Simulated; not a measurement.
```yaml
crystal:
  periodic: [false, false, false]
  atoms:
    - {symbol: Al, position_ang: [0.089920, -0.204692, -0.498772]}
    - {symbol: Al, position_ang: [1.354175, 0.959839, 1.361103]}
    - {symbol: H, position_ang: [-1.444105, -0.755146, -0.862341]}
basis:
  gaussian: {orbitals: def2-TZVPD, initial_orbitals: start.molden}
total_charge: -1
hamiltonian: {xc: pbe}
correlation: {method: rpa}
scf: {omitted_lower_state_checks: [starts]}
```

The file start.molden holds the orbitals of an earlier run on this structure, at another level or in another basis.

```sh
$ dft run in.yaml --threads 4 --pin off --events-out ev --progress --plain --max-ram 3916MiB
```

Shortened log:

```
Functional definition: PBE
621 factors; integrals over basis functions are off by at most 9.6e-4 eV
mean field evaluation 1: about -13201.2887 eV, gradient 8.5e0 eV
mean field evaluation 2: about -13201.3429 eV, gradient 1.1e-1 eV
mean field evaluation 4: about -13201.3530 eV, gradient 1.1e0 eV
mean field evaluation 8: about -13201.3634 eV, gradient 2.6e-1 eV
mean field evaluation 16: about -13201.3642 eV, gradient 1.3e-5 eV
mean field -13201.36418458 eV, -485.1411855773 hartree, gradient 1.0e-6 eV, S^2 0.000000; 0 other end points of the search recorded, 0 dependent functions left out; unrestricted orbitals would lower it
mean field evaluation 32: about -13180.5775 eV, gradient 1.7e-1 eV
10 core orbitals not correlated: weight in the atoms' cores, before any rotation towards them, 1.000 or more for the frozen orbitals, at most 0.000 for the correlated occupied ones
reference -13178.80829533 eV, -484.3122719363 hartree; 4, 4 occupied and 81, 81 virtual orbitals, 621 factors
Error: the energy between an occupied orbital and the lowest state that it is excited into in its spin channel is -0.2573 eV and must be positive: a state without a gap has no random-phase energy
```

Can the result of this run be used?

No. The run stopped with an error. The reference has no gap: an occupied orbital lies above an empty one, and the correlation energy can't be formed.

Timing: the run behind this (3 atoms in its input) lasted 1.4 s of wall time on 4 threads of Arm Neoverse V2. The host was shared, and the program was a development build.
